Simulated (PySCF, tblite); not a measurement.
# CH4BS−: diradical character, part 2 of 3

tblite 0.8.0 and PySCF 2.14.0. Atoms count from 0. The steps go on from the part before.

## 8. Diradical character: TPSSh/def2-TZVP, geometry of multiplicity 3

Job settings and geometry (Å):

```
{"job": {"kind": "bs", "xc": "TPSSh", "basis": "def2-TZVP", "rks": true, "grid": 2}, "charge": -1, "high_spin_multiplicity": 3}
B      1.971979     0.009212     0.172393
S      0.506032    -1.062561     0.461335
C     -0.973809     0.025668     0.293994
H      2.486162     0.209911    -0.927168
H     -1.093850     0.385333    -0.742476
H     -1.880089    -0.540247     0.579787
H     -0.874365     0.905718     0.951721
```

Level: TPSSh/def2-TZVP high-spin, broken-symmetry and restricted single points, gas phase.

Log:

```text
high-spin state, multiplicity 3
final grid: 55656 points
cycle   1  E = -463.5518060054  dE = -1.639e-02  |g| = 5.170e-02  |ddm| = 4.106e-01
cycle   2  E = -463.5508778914  dE =  9.281e-04  |g| = 6.683e-02  |ddm| = 2.444e-01
cycle   3  E = -463.5533612540  dE = -2.483e-03  |g| = 8.580e-03  |ddm| = 9.239e-02
cycle   4  E = -463.5533987972  dE = -3.754e-05  |g| = 4.356e-03  |ddm| = 2.316e-02
cycle   5  E = -463.5534138751  dE = -1.508e-05  |g| = 1.287e-03  |ddm| = 2.135e-02
cycle   6  E = -463.5534151185  dE = -1.243e-06  |g| = 6.892e-04  |ddm| = 2.422e-03
cycle   7  E = -463.5534154681  dE = -3.497e-07  |g| = 2.463e-04  |ddm| = 2.169e-03
cycle   8  E = -463.5534155080  dE = -3.987e-08  |g| = 7.770e-05  |ddm| = 4.198e-04
cycle   9  E = -463.5534155123  dE = -4.311e-09  |g| = 1.523e-05  |ddm| = 1.153e-04
converged SCF energy = -463.5534155123

broken-symmetry state, M_S = 0, start: spins of the second site flipped
final grid: 55656 points
cycle   1  E = -463.5402186344  dE = -4.442e-03  |g| = 1.660e-02  |ddm| = 3.123e-01
cycle   2  E = -463.5404263139  dE = -2.077e-04  |g| = 1.382e-02  |ddm| = 6.320e-02
cycle   3  E = -463.5406091940  dE = -1.829e-04  |g| = 4.691e-03  |ddm| = 5.211e-02
cycle   4  E = -463.5406965388  dE = -8.734e-05  |g| = 3.170e-03  |ddm| = 3.496e-02
cycle   5  E = -463.5407548028  dE = -5.826e-05  |g| = 2.884e-03  |ddm| = 2.154e-02
cycle   6  E = -463.5408097334  dE = -5.493e-05  |g| = 2.880e-03  |ddm| = 2.237e-02
cycle   7  E = -463.5409540789  dE = -1.443e-04  |g| = 2.801e-03  |ddm| = 5.768e-02
cycle   8  E = -463.5412813728  dE = -3.273e-04  |g| = 2.586e-03  |ddm| = 1.413e-01
cycle   9  E = -463.5417001336  dE = -4.188e-04  |g| = 3.374e-03  |ddm| = 2.368e-01
cycle  10  E = -463.5411498308  dE =  5.503e-04  |g| = 4.007e-03  |ddm| = 2.980e-01
cycle  11  E = -463.5417008657  dE = -5.510e-04  |g| = 1.881e-03  |ddm| = 2.844e-01
cycle  12  E = -463.5418708324  dE = -1.700e-04  |g| = 7.743e-03  |ddm| = 3.205e-01
cycle  13  E = -463.5418877117  dE = -1.688e-05  |g| = 6.725e-03  |ddm| = 1.987e-02
cycle  14  E = -463.5419031868  dE = -1.548e-05  |g| = 2.092e-03  |ddm| = 1.079e-01
cycle  15  E = -463.5419369903  dE = -3.380e-05  |g| = 3.307e-03  |ddm| = 1.125e-01
cycle  16  E = -463.5419512975  dE = -1.431e-05  |g| = 5.845e-04  |ddm| = 1.675e-02
cycle  17  E = -463.5419531392  dE = -1.842e-06  |g| = 6.730e-04  |ddm| = 2.575e-02
cycle  18  E = -463.5419537749  dE = -6.357e-07  |g| = 7.751e-05  |ddm| = 4.382e-03
cycle  19  E = -463.5419537853  dE = -1.040e-08  |g| = 2.704e-05  |ddm| = 9.167e-04
cycle  20  E = -463.5419537878  dE = -2.533e-09  |g| = 8.560e-06  |ddm| = 8.053e-04
converged SCF energy = -463.5419537878

<S^2> high spin = 2.0072, broken symmetry = 0.9861
E(HS) - E(BS) = -2515.56 cm-1
J_noodleman = 2515.56 cm-1
J_unprojected = 1257.78 cm-1
J_yamaguchi = 2463.52 cm-1

restricted closed-shell singlet
final grid: 55656 points
cycle   1  E = -463.4789897432  dE =  2.363e-02  |g| = 2.653e-01  |ddm| = 3.766e+00
cycle   2  E = -463.4363398661  dE =  4.265e-02  |g| = 4.660e-01  |ddm| = 3.510e+00
cycle   3  E = -463.5121274465  dE = -7.579e-02  |g| = 8.461e-02  |ddm| = 7.352e-01
cycle   4  E = -463.5141627738  dE = -2.035e-03  |g| = 4.124e-02  |ddm| = 1.786e-01
cycle   5  E = -463.5147726930  dE = -6.099e-04  |g| = 2.295e-02  |ddm| = 2.250e-01
cycle   6  E = -463.5149478986  dE = -1.752e-04  |g| = 1.112e-02  |ddm| = 4.714e-02
cycle   7  E = -463.5150021334  dE = -5.423e-05  |g| = 7.258e-03  |ddm| = 8.721e-02
cycle   8  E = -463.5150323787  dE = -3.025e-05  |g| = 3.243e-03  |ddm| = 6.778e-02
cycle   9  E = -463.5150392378  dE = -6.859e-06  |g| = 6.631e-04  |ddm| = 4.548e-02
cycle  10  E = -463.5150395077  dE = -2.699e-07  |g| = 2.683e-04  |ddm| = 8.435e-03
cycle  11  E = -463.5150395464  dE = -3.871e-08  |g| = 4.146e-05  |ddm| = 3.263e-03
cycle  12  E = -463.5150395473  dE = -8.720e-10  |g| = 8.785e-06  |ddm| = 5.027e-04
converged SCF energy = -463.5150395473
```

It took 51 s on 1 thread of Arm Neoverse N1, shared host; peak memory 0.47 GiB.

Key values:

| quantity | value |
| --- | --- |
| J (Yamaguchi) | 2464 cm⁻¹ |
| low less high spin, projected | 14.1 kcal/mol |
| closed shell less high spin (no spin gap: the broken-symmetry state lies far lower) | 24.1 kcal/mol |

## 9. Diradical character: B3LYP/def2-TZVP, geometry of multiplicity 3

Settings changed since step 8:

```diff
@@ -1,2 +1,2 @@
-{"job": {"kind": "bs", "xc": "TPSSh", "basis": "def2-TZVP", "rks": true, "grid": 2}, "charge": -1, "high_spin_multiplicity": 3}
+{"job": {"kind": "bs", "xc": "B3LYP", "basis": "def2-TZVP", "rks": true, "grid": 1}, "charge": -1, "high_spin_multiplicity": 3}
 B      1.971979     0.009212     0.172393
```

With the program's defaults for keys left out, this is: B3LYP/def2-TZVP high-spin, broken-symmetry and restricted single points, gas phase.

Log:

```text
high-spin state, multiplicity 3
final grid: 26568 points
cycle   1  E = -463.5438019000  dE = -2.291e-02  |g| = 6.035e-02  |ddm| = 4.721e-01
cycle   2  E = -463.5429039826  dE =  8.979e-04  |g| = 7.657e-02  |ddm| = 3.173e-01
cycle   3  E = -463.5460741932  dE = -3.170e-03  |g| = 9.225e-03  |ddm| = 9.248e-02
cycle   4  E = -463.5461281508  dE = -5.396e-05  |g| = 4.720e-03  |ddm| = 1.670e-02
cycle   5  E = -463.5461509176  dE = -2.277e-05  |g| = 1.478e-03  |ddm| = 3.844e-02
cycle   6  E = -463.5461530231  dE = -2.106e-06  |g| = 6.740e-04  |ddm| = 4.290e-03
cycle   7  E = -463.5461534133  dE = -3.902e-07  |g| = 2.639e-04  |ddm| = 4.051e-03
cycle   8  E = -463.5461534582  dE = -4.486e-08  |g| = 6.248e-05  |ddm| = 3.630e-04
cycle   9  E = -463.5461534612  dE = -3.057e-09  |g| = 1.411e-05  |ddm| = 1.085e-04
converged SCF energy = -463.5461534612

broken-symmetry state, M_S = 0, start: spins of the second site flipped
final grid: 26568 points
cycle   1  E = -463.5360736385  dE = -3.293e-03  |g| = 1.326e-02  |ddm| = 2.697e-01
cycle   2  E = -463.5362512255  dE = -1.776e-04  |g| = 1.001e-02  |ddm| = 5.353e-02
cycle   3  E = -463.5363500566  dE = -9.883e-05  |g| = 4.193e-03  |ddm| = 5.415e-02
cycle   4  E = -463.5364050269  dE = -5.497e-05  |g| = 2.754e-03  |ddm| = 3.025e-02
cycle   5  E = -463.5364322588  dE = -2.723e-05  |g| = 2.028e-03  |ddm| = 1.284e-02
cycle   6  E = -463.5364647499  dE = -3.249e-05  |g| = 1.982e-03  |ddm| = 1.752e-02
cycle   7  E = -463.5365244735  dE = -5.972e-05  |g| = 1.978e-03  |ddm| = 3.241e-02
cycle   8  E = -463.5365701454  dE = -4.567e-05  |g| = 1.966e-03  |ddm| = 2.483e-02
cycle   9  E = -463.5368215080  dE = -2.514e-04  |g| = 1.925e-03  |ddm| = 1.412e-01
cycle  10  E = -463.5372171434  dE = -3.956e-04  |g| = 3.301e-03  |ddm| = 2.695e-01
cycle  11  E = -463.5363740253  dE =  8.431e-04  |g| = 2.305e-03  |ddm| = 5.136e-01
cycle  12  E = -463.5365696401  dE = -1.956e-04  |g| = 3.285e-03  |ddm| = 1.088e-01
cycle  13  E = -463.5374203200  dE = -8.507e-04  |g| = 5.530e-03  |ddm| = 6.328e-01
cycle  14  E = -463.5374243636  dE = -4.044e-06  |g| = 5.499e-03  |ddm| = 5.077e-03
cycle  15  E = -463.5374242726  dE =  9.100e-08  |g| = 5.479e-03  |ddm| = 1.024e-03
cycle  16  E = -463.5373926423  dE =  3.163e-05  |g| = 3.287e-03  |ddm| = 7.601e-02
cycle  17  E = -463.5374188591  dE = -2.622e-05  |g| = 1.333e-03  |ddm| = 3.448e-02
cycle  18  E = -463.5374889357  dE = -7.008e-05  |g| = 6.651e-03  |ddm| = 3.484e-01
cycle  19  E = -463.5375309104  dE = -4.197e-05  |g| = 3.995e-03  |ddm| = 6.345e-02
cycle  20  E = -463.5375454698  dE = -1.456e-05  |g| = 2.423e-03  |ddm| = 1.601e-02
cycle  21  E = -463.5375534273  dE = -7.958e-06  |g| = 1.390e-04  |ddm| = 2.150e-02
cycle  22  E = -463.5375538768  dE = -4.495e-07  |g| = 1.727e-04  |ddm| = 1.577e-02
cycle  23  E = -463.5375538920  dE = -1.519e-08  |g| = 1.096e-04  |ddm| = 5.492e-03
cycle  24  E = -463.5375539198  dE = -2.786e-08  |g| = 2.415e-05  |ddm| = 1.794e-03
cycle  25  E = -463.5375539237  dE = -3.911e-09  |g| = 1.841e-05  |ddm| = 1.310e-03
converged SCF energy = -463.5375539237

<S^2> high spin = 2.0055, broken symmetry = 0.9820
E(HS) - E(BS) = -1887.38 cm-1
J_noodleman = 1887.38 cm-1
J_unprojected = 943.69 cm-1
J_yamaguchi = 1844.10 cm-1

restricted closed-shell singlet
final grid: 26568 points
cycle   1  E = -463.5084204260  dE = -5.240e-03  |g| = 1.313e-01  |ddm| = 1.197e+00
cycle   2  E = -463.5022231302  dE =  6.197e-03  |g| = 1.950e-01  |ddm| = 7.326e-01
cycle   3  E = -463.5146765810  dE = -1.245e-02  |g| = 2.407e-02  |ddm| = 3.533e-01
cycle   4  E = -463.5148626186  dE = -1.860e-04  |g| = 5.017e-03  |ddm| = 6.646e-02
cycle   5  E = -463.5148821799  dE = -1.956e-05  |g| = 2.495e-03  |ddm| = 3.444e-02
cycle   6  E = -463.5148943077  dE = -1.213e-05  |g| = 1.760e-03  |ddm| = 3.901e-02
cycle   7  E = -463.5149088259  dE = -1.452e-05  |g| = 9.813e-04  |ddm| = 6.874e-02
cycle   8  E = -463.5149140704  dE = -5.245e-06  |g| = 3.646e-04  |ddm| = 5.998e-02
cycle   9  E = -463.5149143578  dE = -2.874e-07  |g| = 9.634e-05  |ddm| = 1.455e-02
cycle  10  E = -463.5149143673  dE = -9.566e-09  |g| = 2.894e-05  |ddm| = 3.267e-03
converged SCF energy = -463.5149143673
```

Run time: 18 s. Hardware: 1 thread of Arm Neoverse N1, shared host; peak memory 0.39 GiB.

In short:

| quantity | value |
| --- | --- |
| J (Yamaguchi) | 1844 cm⁻¹ |
| low less high spin, projected | 10.6 kcal/mol |
| closed shell less high spin (no spin gap: the broken-symmetry state lies far lower) | 19.6 kcal/mol |

## 10. Diradical character: CASSCF and SC-NEVPT2/def2-TZVP (4,4), geometry of multiplicity 3

Settings changed since step 9:

```diff
@@ -1,2 +1,2 @@
-{"job": {"kind": "bs", "xc": "B3LYP", "basis": "def2-TZVP", "rks": true, "grid": 1}, "charge": -1, "high_spin_multiplicity": 3}
+{"job": {"kind": "cas", "basis": "def2-TZVP", "active": "frontier", "max": 4, "thr": 0.02}, "charge": -1, "high_spin_multiplicity": 3}
 B      1.971979     0.009212     0.172393
```

With the program's defaults for keys left out, this is: CASSCF and SC-NEVPT2/def2-TZVP spin states, gas phase.

Log:

```text
start orbitals: natural orbitals of the high-spin HF determinant (converged)
active space: 4 electrons in 4 orbitals, 14 closed; orbitals optimised for multiplicities 3 1
macro   0  E = -462.3448686328  dE =  0.000e+00  |g| = 1.319e-01
macro   1  E = -462.3490654731  dE = -4.197e-03  |g| = 4.152e-02
macro   2  E = -462.3497868863  dE = -7.214e-04  |g| = 1.839e-02
macro   3  E = -462.3498829370  dE = -9.605e-05  |g| = 7.869e-03
macro   4  E = -462.3500189367  dE = -1.360e-04  |g| = 1.235e-02
macro   5  E = -462.3503285925  dE = -3.097e-04  |g| = 4.215e-02
macro   6  E = -462.3506700475  dE = -3.415e-04  |g| = 4.836e-02
macro   7  E = -462.3521161699  dE = -1.446e-03  |g| = 5.061e-02
macro   8  E = -462.3529907104  dE = -8.745e-04  |g| = 2.839e-02
macro   9  E = -462.3537102802  dE = -7.196e-04  |g| = 2.363e-02
macro  10  E = -462.3541045435  dE = -3.943e-04  |g| = 2.725e-02
macro  11  E = -462.3545970753  dE = -4.925e-04  |g| = 4.465e-02
...
macro  48  E = -462.3633997520  dE = -4.732e-04  |g| = 1.778e-02
macro  49  E = -462.3635932367  dE = -1.935e-04  |g| = 7.478e-03
macro  50  E = -462.3636551521  dE = -6.192e-05  |g| = 4.446e-03
macro  51  E = -462.3636851181  dE = -2.997e-05  |g| = 3.924e-03
macro  52  E = -462.3636932778  dE = -8.160e-06  |g| = 2.382e-03
macro  53  E = -462.3636971314  dE = -3.854e-06  |g| = 1.323e-03
macro  54  E = -462.3636984206  dE = -1.289e-06  |g| = 8.493e-04
macro  55  E = -462.3636989786  dE = -5.580e-07  |g| = 5.614e-04
macro  56  E = -462.3636991512  dE = -1.726e-07  |g| = 3.165e-04
macro  57  E = -462.3636991884  dE = -3.722e-08  |g| = 1.486e-04
CASSCF converged, mean energy = -462.3636991884
2S+1 = 3  root 0  E(CAS) = -462.37782828  E(NEVPT2) = -462.79691205  occupations 1.982 1.000 1.000 0.018
2S+1 = 3  root 1  E(CAS) = -462.04256065  E(NEVPT2) = -462.52225942  occupations 1.985 1.004 0.996 0.014
2S+1 = 1  root 0  E(CAS) = -462.34957010  E(NEVPT2) = -462.77211506  occupations 1.983 1.638 0.361 0.018
2S+1 = 1  root 1  E(CAS) = -462.30230389  E(NEVPT2) = -462.75543327  occupations 1.981 1.029 0.971 0.019
2S+1 = 1  root 2  E(CAS) = -462.25945420  E(NEVPT2) = -462.71530074  occupations 1.971 1.661 0.351 0.016
D(spin-spin) = 0.2138 cm-1, E/D = 0.232
D(spin-orbit) = 0.0040 cm-1, D(total) = 0.2157 cm-1, E/D = 0.229
```

Wall time 10 s (1 thread of Arm Neoverse N1, shared host); peak memory 0.39 GiB.

Key values:

| quantity | value |
| --- | --- |
| J (CASSCF) | 3101 cm⁻¹ |
| J (NEVPT2) | 2721 cm⁻¹ |
| low less high spin (NEVPT2) | 15.6 kcal/mol |
| diradical index y0 | 0.36 |
| zero-field D | 0.216 cm⁻¹ |

## 11. Diradical character: CASSCF and SC-NEVPT2/def2-TZVP (2,2), geometry of multiplicity 3

Settings changed since step 10:

```diff
@@ -1,2 +1,2 @@
-{"job": {"kind": "cas", "basis": "def2-TZVP", "active": "frontier", "max": 4, "thr": 0.02}, "charge": -1, "high_spin_multiplicity": 3}
+{"job": {"kind": "cas", "basis": "def2-TZVP", "active": "natural", "conv": 5e-05, "max": 6, "thr": 0.05}, "charge": -1, "high_spin_multiplicity": 3}
 B      1.971979     0.009212     0.172393
```

With the program's defaults for keys left out, this is: CASSCF and SC-NEVPT2/def2-TZVP spin states, gas phase.

Log:

```text
start orbitals: natural orbitals of the high-spin HF determinant (converged)
active space: 2 electrons in 2 orbitals, 15 closed; orbitals optimised for multiplicities 3 1
macro   0  E = -462.3446427410  dE =  0.000e+00  |g| = 1.340e-01
macro   1  E = -462.3489066082  dE = -4.264e-03  |g| = 4.179e-02
macro   2  E = -462.3495941732  dE = -6.876e-04  |g| = 1.858e-02
macro   3  E = -462.3496517281  dE = -5.755e-05  |g| = 7.385e-03
macro   4  E = -462.3496658651  dE = -1.414e-05  |g| = 2.577e-03
macro   5  E = -462.3496672980  dE = -1.433e-06  |g| = 1.088e-03
macro   6  E = -462.3496675533  dE = -2.552e-07  |g| = 4.110e-04
macro   7  E = -462.3496676161  dE = -6.287e-08  |g| = 2.367e-04
macro   8  E = -462.3496676482  dE = -3.202e-08  |g| = 1.498e-04
macro   9  E = -462.3496676574  dE = -9.222e-09  |g| = 8.674e-05
macro  10  E = -462.3496676608  dE = -3.439e-09  |g| = 4.009e-05
CASSCF converged, mean energy = -462.3496676608
2S+1 = 3  root 0  E(CAS) = -462.36377277  E(NEVPT2) = -462.80120421  occupations 1.000 1.000
2S+1 = 1  root 0  E(CAS) = -462.33556255  E(NEVPT2) = -462.77647313  occupations 1.608 0.392
2S+1 = 1  root 1  E(CAS) = -462.28187765  E(NEVPT2) = -462.76352187  occupations 1.025 0.975
2S+1 = 1  root 2  E(CAS) = -462.23238651  E(NEVPT2) = -462.72029076  occupations 1.608 0.392
D(spin-spin) = 0.2095 cm-1, E/D = 0.265
D(spin-orbit) = 0.0036 cm-1, D(total) = 0.2108 cm-1, E/D = 0.260
```

Wall time 5.9 s (1 thread of Arm Neoverse N1, shared host); peak memory 0.39 GiB.

From this job:

| quantity | value |
| --- | --- |
| J (CASSCF) | 3096 cm⁻¹ |
| J (NEVPT2) | 2714 cm⁻¹ |
| low less high spin (NEVPT2) | 15.5 kcal/mol |
| diradical index y0 | 0.39 |
| zero-field D | 0.211 cm⁻¹ |

## 12. Diradical character: TPSSh/6-31G-x, geometry of multiplicity 3

Settings changed since step 11:

```diff
@@ -1,2 +1,2 @@
-{"job": {"kind": "cas", "basis": "def2-TZVP", "active": "natural", "conv": 5e-05, "max": 6, "thr": 0.05}, "charge": -1, "high_spin_multiplicity": 3}
+{"job": {"kind": "bs", "xc": "TPSSh", "basis": "6-31G-x", "rks": true, "grid": 2}, "charge": -1, "high_spin_multiplicity": 3}
 B      1.971979     0.009212     0.172393
```

Level: TPSSh/6-31G-x high-spin, broken-symmetry and restricted single points, gas phase.

Log:

```text
KeyError: 'Basis set 6-31G-x does not exist'
```

Hardware: 1 thread of Arm Neoverse N1, shared host.

**What went wrong.** The input was refused with the message shown. Cure: check the setting that the message names.

## 13. Diradical character: CASSCF and SC-NEVPT2/def2-TZVP (2,2), geometry of multiplicity 1

Job settings and geometry (Å):

```
{"job": {"kind": "cas", "basis": "def2-TZVP", "active": "magnetic"}, "charge": -1, "high_spin_multiplicity": 3}
B      2.139633    -0.482520    -0.055907
S      0.573549    -1.128369     0.470320
C     -0.928234     0.041383     0.251903
H      2.014215     0.676303    -0.495804
H     -1.117515     0.205764    -0.821011
H     -1.835430    -0.389856     0.715326
H     -0.704159     1.010328     0.724760
```

Method: CASSCF and SC-NEVPT2/def2-TZVP spin states, gas phase.

Log:

```text
start orbitals: natural orbitals of the high-spin HF determinant (converged)
active space: 2 electrons in 2 orbitals, 15 closed; orbitals optimised for multiplicities 3 1
macro   0  E = -462.3477455994  dE =  0.000e+00  |g| = 1.723e-01
macro   1  E = -462.3531223774  dE = -5.377e-03  |g| = 6.164e-02
macro   2  E = -462.3538926029  dE = -7.702e-04  |g| = 2.734e-02
macro   3  E = -462.3539739117  dE = -8.131e-05  |g| = 8.292e-03
macro   4  E = -462.3539814874  dE = -7.576e-06  |g| = 2.542e-03
macro   5  E = -462.3539823805  dE = -8.931e-07  |g| = 9.409e-04
macro   6  E = -462.3539825221  dE = -1.416e-07  |g| = 3.207e-04
macro   7  E = -462.3539825387  dE = -1.654e-08  |g| = 9.158e-05
CASSCF converged, mean energy = -462.3539825387
2S+1 = 3  root 0  E(CAS) = -462.33712627  E(NEVPT2) = -462.77686316  occupations 1.000 1.000
2S+1 = 1  root 0  E(CAS) = -462.37083881  E(NEVPT2) = -462.82183170  occupations 1.928 0.072
2S+1 = 1  root 1  E(CAS) = -462.25054630  E(NEVPT2) = -462.73346044  occupations 1.002 0.998
2S+1 = 1  root 2  E(CAS) = -462.13769946  E(NEVPT2) = -462.62122028  occupations 1.928 0.072
D(spin-spin) = -0.2115 cm-1, E/D = 0.331
D(spin-orbit) = -0.0021 cm-1, D(total) = 0.2109 cm-1, E/D = 0.332
```

Run time: 5.8 s. Hardware: 1 thread of Arm Neoverse N1, shared host; peak memory 0.39 GiB.

In short:

| quantity | value |
| --- | --- |
| low less high spin (NEVPT2) | -28.2 kcal/mol |
| diradical index y0 | 0.07 |
| zero-field D | 0.211 cm⁻¹ |

## 14. Diradical character: CASSCF and SC-NEVPT2/def2-TZVP (2,2), geometry of multiplicity 1

Settings changed since step 13:

```diff
@@ -1,2 +1,2 @@
-{"job": {"kind": "cas", "basis": "def2-TZVP", "active": "magnetic"}, "charge": -1, "high_spin_multiplicity": 3}
+{"job": {"kind": "cas", "basis": "def2-TZVP", "active": "natural", "max": 6, "thr": 0.006, "orbitals": "high"}, "charge": -1, "high_spin_multiplicity": 3}
 B      2.139633    -0.482520    -0.055907
```

Method: CASSCF and SC-NEVPT2/def2-TZVP spin states, gas phase.

Log:

```text
start orbitals: natural orbitals of the high-spin HF determinant (converged)
active space: 2 electrons in 2 orbitals, 15 closed; orbitals optimised for multiplicities 3
macro   0  E = -462.3414065337  dE =  0.000e+00  |g| = 2.014e-02
macro   1  E = -462.3415842823  dE = -1.777e-04  |g| = 8.880e-03
macro   2  E = -462.3416236285  dE = -3.935e-05  |g| = 3.491e-03
macro   3  E = -462.3416262252  dE = -2.597e-06  |g| = 1.432e-03
macro   4  E = -462.3416268801  dE = -6.549e-07  |g| = 5.799e-04
macro   5  E = -462.3416269847  dE = -1.046e-07  |g| = 3.307e-04
macro   6  E = -462.3416270202  dE = -3.548e-08  |g| = 1.309e-04
CASSCF converged, mean energy = -462.3416270202
2S+1 = 3  root 0  E(CAS) = -462.34162702  E(NEVPT2) = -462.77699246  occupations 1.000 1.000
2S+1 = 1  root 0  E(CAS) = -462.35268560  E(NEVPT2) = -462.81663470  occupations 1.923 0.077
2S+1 = 1  root 1  E(CAS) = -462.26126966  E(NEVPT2) = -462.73382168  occupations 1.002 0.998
2S+1 = 1  root 2  E(CAS) = -462.14425193  E(NEVPT2) = -462.62355379  occupations 1.923 0.077
D(spin-spin) = 0.2321 cm-1, E/D = 0.290
D(spin-orbit) = -0.0033 cm-1, D(total) = 0.2317 cm-1, E/D = 0.287
```

It took 3.4 s on 1 thread of Arm Neoverse N1, shared host; peak memory 0.39 GiB.

J and the spin gap of this run are not to be taken as properties: the orbitals were optimised for multiplicity 3 alone, so the other state lies too high.

[end of part 2 of 3]
